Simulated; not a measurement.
Z-matrix (Å, degrees):
```
C
C 1 1.491
H 1 1.090 2 109.0
H 1 1.091 2 111.2 3 -121.1
H 1 1.091 2 111.2 3 121.1
N 2 1.397 1 118.6 3 179.9
C 2 1.336 1 122.4 3 -0.1
C 6 1.366 2 131.2 1 0.0
H 6 1.006 2 114.3 1 -180.0
H 7 1.085 2 122.1 1 -180.0
H 7 1.080 2 120.4 1 -0.0
N 8 1.270 6 125.8 2 0.0
H 8 1.097 6 110.3 2 -180.0
H 12 1.014 8 109.7 6 -180.0
```

The species carries charge 0 and has multiplicity 1.

**Question.** List the PBE/def2-TZVPP orbital energies in eV (the Gaussian-basis code of the program). (An estimate is asked.)

**Answer.** Computed: Occupied: -381.60, -379.52, -270.73, -270.13, -268.57, -268.33, -24.27, -21.77, -19.31, -17.04, -15.62, -14.20, -12.45, -11.56, -11.21, -10.50, -9.90, -9.43, -9.13, -8.76, -7.17, -6.03, -5.03. Lowest empty: -0.95, 0.07, 0.51, 1.13, 1.28, 1.94, 2.20, 2.70.
